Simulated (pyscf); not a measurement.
Single points on ωB97X-D3(BJ)/def2-SVP structures (PySCF, gas phase).

Q: Estimate by transition-state theory the rate constant of •O–AlH₂ (SMILES [O][AlH2]) + H₂ (SMILES [H][H]) -> HO–AlH₂ (SMILES [OH][AlH2]) + H• (SMILES [H]) (doublet surface; H–H broken, H–O formed) at 900 K, with ωB97M-D3(BJ)/def2-TZVP energies (ideal gas, 1 atm, RRHO with modes under 100 cm⁻¹ raised to 100, one conformer, R ln 2 for chiral ones without a mode under 150 cm⁻¹; no tunnelling).

A: The electronic barrier is 4.1 kcal/mol and the thermal terms add +21.4, so ΔG‡ = 25.5 kcal/mol. With k_BT/h = 1.88e+13 s⁻¹ and RT = 1.788 kcal/mol, and a volume of 1.23e-19 cm³ per molecule at 1 atm, k = 1.5e-12 cm³ molecule⁻¹ s⁻¹. Wigner's tunnelling factor for 922i cm⁻¹ would be 1.09. A shift of 1 kcal/mol in the barrier changes k by a factor 1.7. •O–AlH₂ lies 34.3 kcal/mol over its isomer [HO–AlH]• (electronic energy, ωB97M-D3(BJ)/def2-TZVP). One saddle was located; it need not be the lowest between these sides. The angle at the transferred H is 158°.
